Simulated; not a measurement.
Isomers of C4H7NO, relaxed with PBE0-D4/def2-TZVP; electronic energies, one conformer each and not always the lowest. Functionals use def2-TZVPP; CBS adds triple-zeta CCSD(T) − MP2 to the MP2 limit of def2-TZVPP and def2-QZVPP.

Order them by energy at frozen-core CCSD(T)/CBS, lowest first. (An estimate is asked.)
A. `CCOCC#N`
B. `CN(C)C#CO`
C. `C/C=N/C(C)=O`
D. `CC1C=NCO1`
E. `CC1(O)C=NC1`
F. `O=C1CCCN1`

F (0.0 kJ/mol), C (79.9 kJ/mol), D (121.7 kJ/mol), A (139.5 kJ/mol), E (199.8 kJ/mol), B (339.4 kJ/mol).

How do ωB97M-V, PBE-D4, HF/CBS(def2), MP2/CBS(def2) place them (kJ/mol, against `O=C1CCCN1`)? (An estimate is asked.)

The program gave:
```csv
isomer,ωB97M-V,PBE-D4,HF/CBS(def2),MP2/CBS(def2)
`CN(C)C#CO`,344.5,340.9,340.0,340.2
`C/C=N/C(C)=O`,83.2,81.8,64.7,90.7
`CCOCC#N`,150.8,168.7,127.8,145.2
`CC1C=NCO1`,128.9,135.5,123.8,132.2
`CC1(O)C=NC1`,210.1,217.3,223.0,208.3
```

Wall times of runs on species here: CCSD(T)/def2-TZVPP single point (6 runs), 15 s to 6.4 min each. They ran on 2 to 4 threads of various AMD EPYC, Arm Neoverse and Intel Xeon processors (where recorded), plus one NVIDIA H100 GPU for one of the runs. Some shared hosts and GPUs; development build.
